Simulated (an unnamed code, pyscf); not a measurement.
HP=P–PH₂ → P≡P + PH₃, an elimination on the singlet surface: P–P, H–P broken, H–P formed. Structures and frequencies: ωB97X-D3(BJ)/def2-SVP in PySCF. Wave-function energies: unnamed code, frozen core, RHF or UHF references. In kJ/mol, from the reactant's lowest minimum found.

| level | barrier | reaction energy |
|---|---|---|
| PBE/def2-TZVP | 140.17 | +52.05 |
| r²SCAN/def2-TZVP | 154.02 | +50.96 |
| CCSD(T)/cc-pV(D+d)Z | 173.52 | -1.48 |
| CCSDT(Q)/cc-pV(D+d)Z | (withheld) | (withheld) |
| CCSD(T)/cc-pV(T+d)Z | 168.83 | +20.52 |
| CCSD(T)/cc-pV(Q+d)Z | (withheld) | +27.18 |

Question: Complete the blanks.

Answer: 
- CCSDT(Q)/cc-pV(D+d)Z, barrier: 171.88
- CCSDT(Q)/cc-pV(D+d)Z, reaction energy: -1.44
- CCSD(T)/cc-pV(Q+d)Z, barrier: 168.23

In cc-pV(D+d)Z, going from CCSD(T) to CCSDT(Q) shifts the barrier by -1.64 and the reaction energy by +0.04 kJ/mol. With HF in the quadruple-zeta basis and the correlation energy extrapolated as X⁻³ from X = 3, 4, CCSD(T) gives 167.59 and +31.97; adding the double-zeta shift gives ΔE‡ = 165.95 and ΔE = +32.01 kJ/mol, without core correlation, relativity or geometry relaxation at these levels. One saddle was located; it need not be the lowest between these sides.
